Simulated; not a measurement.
Input file for the program: U-B3LYP/cc-pV(T+d)Z on SiF4 (SMILES F[Si](F)(F)F), a point of a bond scan (R = 3.605 Å). Files ending in .json are basis or fitting sets from the Basis Set Exchange.

Input:
```yaml
crystal:
  periodic: [false, false, false]
  atoms:
    - {symbol: F, position_ang: [0.99136396, 2.66633273, -2.21431003]}
    - {symbol: Si, position_ang: [-0.00000000, 0.00000000, 0.00000000]}
    - {symbol: F, position_ang: [-0.55031521, 0.60764267, 1.33585265]}
    - {symbol: F, position_ang: [-1.11927355, -0.85805452, -0.68377475]}
    - {symbol: F, position_ang: [1.23856096, -0.90886325, 0.31066558]}
basis:
  gaussian:
    orbitals: cc-pV_T+d_Z.json
hamiltonian:
  xc: {name: B3LYP}
magnetization: {spin_polarized: true, initial_magnetization: 0}
```

Problem. Predict the final total energy.

Solution. -689.0941 hartree. Its determinant has ⟨S²⟩ = 0.75, a mixture of spin states.

Problem. How many basis functions does it have, and what does it roughly cost on one machine?

Solution. 159 functions; very roughly 18 core-seconds.
